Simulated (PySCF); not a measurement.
C5H8N: g tensor and hyperfine couplings

Compound: C5H8N (doublet state).
Geometry (GFN2-xTB, Å), atoms numbered from 1 in this order:
```xyz
14
C5H8N angstrom
C     -1.7758   -1.1284    0.5112
C     -1.2480    0.1940    0.1057
N     -1.5865    1.2229    1.1152
C      0.2013    0.1443   -0.0470
C      1.3944    0.0627   -0.1302
C      2.8322   -0.0154   -0.2712
H     -2.6834   -1.5171    0.0918
H     -1.3531   -1.6217    1.3668
H     -1.6968    0.5237   -0.8394
H     -2.5860    1.2146    1.2923
H     -1.1069    1.0245    1.9875
H      3.0962   -0.1160   -1.3238
H      3.2166   -0.8771    0.2746
H      3.2952    0.8883    0.1243
```

The hyperfine couplings belong to this conformer and change with its torsions.

The species is `[CH2][C@@H](N)C#CC` [radical].

Computed, not measured: UKS B3LYP, pcH-1 on C H N, non-relativistic, mean-field spin-orbit, GIAO in PySCF 2.14.0. Isolated species at its GFN2-xTB geometry (one conformer only). The geometry wasn't refined by DFT: couplings that depend on bond lengths, twists or pyramidal angles can differ widely from those at the functional's own minimum. Stability of the SCF solution: not tested.

```json
{
  "g1, g2, g3": "2.00210, 2.00228, 2.00268",
  "g_iso": "2.00235",
  "Form of g": "rhombic: the two nearest values differ by 31 % of g3 − g1",
  "⟨S²⟩": "0.7545 (exact 0.7500)",
  "α and β electrons": "23, 22",
  "Total energy": "-249.98939 Eh"
}
```

Isotropic coupling and dipolar principal values T1 to T3, in MHz; ρ(0) is the spin density at the nucleus:

```csv
atom,isotope,a_iso,T1,T2,T3,Mulliken spin population,ρ(0) (bohr⁻³)
C1,13C,89.4,-79.4,-78.8,158.2,1.03,0.0795
C2,13C,-30.8,-1.7,-0.7,2.4,-0.07,-0.0274
N3,14N,0.4,-7.1,-6.8,13.9,0.10,0.0013
C4,13C,27.5,-3.0,-1.4,4.4,0.00,0.0245
C5,13C,3.9,-3.4,-1.7,5.0,0.03,0.0035
C6,13C,-0.9,-0.3,-0.1,0.4,0.00,-0.0008
H7,1H,-61.8,-38.4,-0.2,38.6,-0.05,-0.0138
H8,1H,-60.3,-37.7,-1.0,38.7,-0.04,-0.0135
H9,1H,2.8,-6.1,-3.2,9.3,0.00,0.0006
H10,1H,-6.7,-11.3,-1.7,13.0,0.00,-0.0015
H11,1H,-8.3,-10.0,-1.9,12.0,0.00,-0.0019
H12,1H,-0.1,-0.6,-0.6,1.2,0.00,0.0000
H13,1H,2.7,-0.7,-0.6,1.3,0.00,0.0006
H14,1H,3.8,-0.6,-0.5,1.2,0.00,0.0008
```

The largest Mulliken spin populations are on C1 (+1.03), N3 (+0.10) and C2 (-0.07). No atom but C1 exceeds +0.15. The angles at C1 add up to 359.0°, so it is planar; its axial dipolar tensor and the negative couplings of its protons fit spin in a p orbital normal to that plane.

Axes: g2 points within 13° of the N3–H11 bond and g3 points within 4° of the C1–C2 bond.

Under fast tumbling the dipolar parts average out, and these isotropic splittings remain: 2 × 1H (H7/H8, I = 1/2, 3 lines) with 2.18 mT, 2 × 1H (H10/H11, I = 1/2, 3 lines) with 0.27 mT, 1 × 1H (H9, I = 1/2, 2 lines) with 0.10 mT and 3 × 1H (H12/H13/H14, I = 1/2, 4 lines) with 0.08 mT.

Nuclei that the bonding pattern makes equivalent are averaged, as if the motion that swaps them (rotation, inversion, ring flip) were fast.

The 13C coupling of C1 (89.4 MHz) shows only in satellite lines or after enrichment, since that isotope makes up about 1.07 % of natural carbon.

β density exceeds α density at some nuclei, such as C2 (-0.0274), H7/H8 (-0.0137) and H10/H11 (-0.0017), spin density in bohr⁻³. In a single determinant that takes different orbitals for the two spins, that is spin polarisation.

The run took 36 s (with the writing of density and orbital grids) on one thread of an Arm Neoverse V1, shared host with 32 logical CPUs at a one-minute load of 20, and the process peaked at 0.87 GiB of memory.
